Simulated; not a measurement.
The input, for the program:

```yaml
crystal:
  periodic: [false, false, false]
  atoms:
    - {symbol: C, position_ang: [0.000000, 0.000000, 0.044733]}
    - {symbol: C, position_ang: [0.000000, 0.000000, -1.155483]}
    - {symbol: H, position_ang: [0.000000, 0.000000, 1.110750]}
basis:
  gaussian: {orbitals: 6-31G}
magnetization: {spin_polarized: false, initial_magnetization: 1}
correlation: {method: sc_nevpt2, electrons: all, active_space: {window: {electrons: 1, orbitals: 3}}}
output: {forces: true}
```

```sh
$ dft run in.yaml --threads 1 --pin off --events-out ev --progress --plain --max-ram 2393MiB
```

Log:

```
286 factors; integrals over basis functions are off by at most 2.5e-4 eV
mean field evaluation 1: about -2069.6267 eV, gradient 1.4e1 eV
mean field evaluation 2: about -2069.6372 eV, gradient 1.4e1 eV
mean field evaluation 4: about -2070.9483 eV, gradient 3.1e0 eV
mean field evaluation 8: about -2070.9896 eV, gradient 3.7e-2 eV
mean field evaluation 16: about -2070.5365 eV, gradient 6.0e-2 eV
mean field evaluation 32: about -2070.5365 eV, gradient 2.8e-6 eV
mean field -2070.98964917 eV, -76.1074658398 hartree, gradient 2.0e-6 eV, S^2 0.750000; 6 other end points of the search recorded, 0 dependent functions left out
reference -2070.98964917 eV, -76.1074658398 hartree; 7, 6 occupied and 13, 14 virtual orbitals, 286 factors
state -2070.98964917 eV, -76.1074658398 hartree
state -2070.98964917 eV, -76.1074658398 hartree; corrected -2075.39049925 eV, -76.2691940972 hartree
state -2070.53646824 eV, -76.0908117479 hartree
state -2070.53646824 eV, -76.0908117479 hartree; corrected -2074.19430696 eV, -76.2252348415 hartree
state -2070.98964917 eV, -76.1074658398 hartree; corrected -2075.39049925 eV, -76.2691940972 hartree
WARN: 2 active orbitals are nearly empty or full. The corrections depend on them more than the energy does, and are more stable in an active space without them
the calculation of the forces begins
Error: an active orbital is full or empty, and SC-NEVPT2 has no forces then: leave it out of the active space
```

The run gave no result to rely on (stopped by an error).

Ran on 1 thread of Intel Xeon Platinum 8259CL, shared host: 0.75 s wall, 0.08 GiB peak host memory.
